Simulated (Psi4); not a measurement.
# HCl (SMILES Cl): HF/6-31G(d) (spherical functions, sweep point 3)

What is the vertical electron affinity of HCl at HF/6-31G* (spherical functions, sweep point 3)? 

The results are computed with Psi4 1.11.

## Step 1: The system as given

The species is HCl (2 atoms), meant as a singlet with charge 0. As SMILES, `Cl`. The coordinates come from a PBE0-D4/def2-TZVP relaxation.

Bond lengths: Cl1–H2 1.279 Å.

## Step 2: The energy at HF/6-31G(d) (spherical functions, sweep point 3)

The input, clh.py:

```python
import psi4

psi4.set_memory(1600000000)
psi4.set_num_threads(1)
psi4.set_output_file('run.log', False)

mol = psi4.geometry("""
Cl     1.03179046    -0.33731611     0.53063510
H     -1.03179046     0.33731611    -0.53063510
units bohr
symmetry c1
""")

psi4.set_options({
    'basis': '6-31G*',
    'puream': True,
    'scf_type': 'pk',
})

E, wfn = psi4.energy('hf', return_wfn=True)
print(f'hf energy: {E:.10f} Eh')
```

Launch:

```console
$ python clh.py
```

run.log:

```text
[...]
  Running in c1 symmetry.
[...]
  Nuclear repulsion =    7.034776967508856
[...]
  Multiplicity = 1
[...]
  Nalpha       = 9
  Nbeta        = 9
[...]
    Number of basis functions: 20
[...]
   @RHF iter   1:  -460.03600516520356   -1.34107e-01   8.25492e-03 ADIIS/DIIS
[...]
   @RHF iter   7:  -460.05821615588184   -3.12878e-09   3.69222e-07 DIIS
[...]
    Orbital Energies [Eh]
    ---------------------
    Doubly Occupied:
       1A   -104.829158     2A    -10.569689     3A     -8.038726
       4A     -8.034526     5A     -8.034526     6A     -1.118814
       7A     -0.625810     8A     -0.475245     9A     -0.475245
[...]
  @RHF Final Energy:  -460.05821615588184
   => Energetics <=
    Nuclear Repulsion Energy =              7.0347769675088561
    One-Electron Energy =                -649.7825209380027900
    Two-Electron Energy =                 182.6895278146121484
    Total Energy =                       -460.0582161558818370
[...]
 Multipole Moments:
 ------------------------------------------------------------------------------------
     Multipole            Electronic (a.u.)      Nuclear  (a.u.)        Total (a.u.)
 ------------------------------------------------------------------------------------
 L = 1.  Multiply by 2.5417464519 to convert [e a0] to [Debye]
 Dipole X            :         -0.0000000           -0.0000000           -0.0000000
 Dipole Y            :         -0.0000000           -0.0000000           -0.0000000
 Dipole Z            :          0.6039161           -1.1980385           -0.5941224
 Magnitude           :                                                    0.5941224
[...]
```

The script printed:

```text
hf energy: -460.0582161559 Eh
```

It took 2.3 s on 1 thread of AMD EPYC 7B13 (Zen 3), shared host; peak memory 0.18 GiB.

## Step 3: The doublet anion at the same level

The input, calc.py:

```python
import psi4

psi4.set_memory(1600000000)
psi4.set_num_threads(1)
psi4.core.set_output_file('output.dat', False)

mol = psi4.geometry("""
-1 2
Cl     1.03179046    -0.33731611     0.53063510
H     -1.03179046     0.33731611    -0.53063510
units bohr
symmetry c1
""")

psi4.set_options({
    'basis': '6-31G*',
    'reference': 'uhf',
    'puream': True,
    'scf_type': 'pk',
    'maxiter': 100,
})

e_tot = psi4.energy('scf', molecule=mol)
print('E =', round(e_tot, 9))
```

Launch:

```console
$ python calc.py
```

output.dat:

```text
[...]
  Running in c1 symmetry.
[...]
  Nuclear repulsion =    7.034776967508856
[...]
  Multiplicity = 2
[...]
  Nalpha       = 10
  Nbeta        = 9
[...]
    Number of basis functions: 20
[...]
   @UHF iter   1:  -459.88416774986069    1.77303e-02   1.01253e-02 DIIS/ADIIS
[...]
   @UHF iter   8:  -459.91287051614506   -3.60245e-09   4.27582e-07 DIIS
[...]
   @S^2 Observed:                7.532811648E-01
[...]
    Orbital Energies [Eh]
    ---------------------
    Alpha Occupied:
       1A   -104.502260     2A    -10.244027     3A     -7.714648
       4A     -7.707808     5A     -7.707808     6A     -0.817783
       7A     -0.347879     8A     -0.181350     9A     -0.181350
      10A      0.124717
    Alpha Virtual:
      11A      0.833784    12A      0.851171    13A      0.889520
      14A      0.889520    15A      1.194470    16A      1.427003
      17A      1.427003    18A      1.447842    19A      1.447842
      20A      1.810328
[...]
  @UHF Final Energy:  -459.91287051614506
   => Energetics <=
    Nuclear Repulsion Energy =              7.0347769675088561
    One-Electron Energy =                -655.3831088297565657
    Two-Electron Energy =                 188.4354613461026418
    Total Energy =                       -459.9128705161450625
  UHF NO Occupations:
  HONO-2 :    8  A 1.9998615
  HONO-1 :    9  A 1.9987218
  HONO-0 :   10  A 1.0000000
  LUNO+0 :   11  A 0.0012782
  LUNO+1 :   12  A 0.0001385
[...]
 Multipole Moments:
 ------------------------------------------------------------------------------------
     Multipole            Electronic (a.u.)      Nuclear  (a.u.)        Total (a.u.)
 ------------------------------------------------------------------------------------
 L = 1.  Multiply by 2.5417464519 to convert [e a0] to [Debye]
 Dipole X            :          0.0000000           -0.0000000            0.0000000
 Dipole Y            :         -0.0000000           -0.0000000           -0.0000000
 Dipole Z            :          1.8483368           -1.1980385            0.6502983
 Magnitude           :                                                    0.6502983
[...]
```

On the terminal:

```text
E = -459.912870516
```

Run time: 2.4 s. Hardware: 1 thread of AMD EPYC 7B13 (Zen 3), shared host; peak memory 0.18 GiB.

## Step 4: Summary of results

Level: HF/6-31G* (spherical functions, sweep point 3).

| quantity | value |
| --- | --- |
| singlet HCl: total energy | -460.05822 Eh |
| singlet HCl: dipole moment | 1.51 D |
| singlet HCl: HOMO energy | -12.93 eV |
| singlet HCl: LUMO energy | 4.50 eV |
| singlet HCl: HOMO–LUMO gap | 17.43 eV |
| doublet anion: total energy | -459.91287 Eh |
| doublet anion: HOMO energy (highest over α and β) | 3.39 eV |
| doublet anion: LUMO energy (lowest over α and β) | 14.19 eV |
| doublet anion: ⟨S²⟩ | 0.753 |
| vertical electron affinity (to the doublet anion) | -3.955 eV |

In words: The anion lies 3.96 eV (91 kcal/mol) above the neutral: the electron isn't bound at this level, and such a value depends on the basis. Without diffuse functions anions come out too high. Hartree–Fock misses the correlation that binds many anions. The HOMO (doublet anion) lies at positive energy, 3.39 eV: the electron is unbound at this level or held by a compact basis; values depend on the basis.
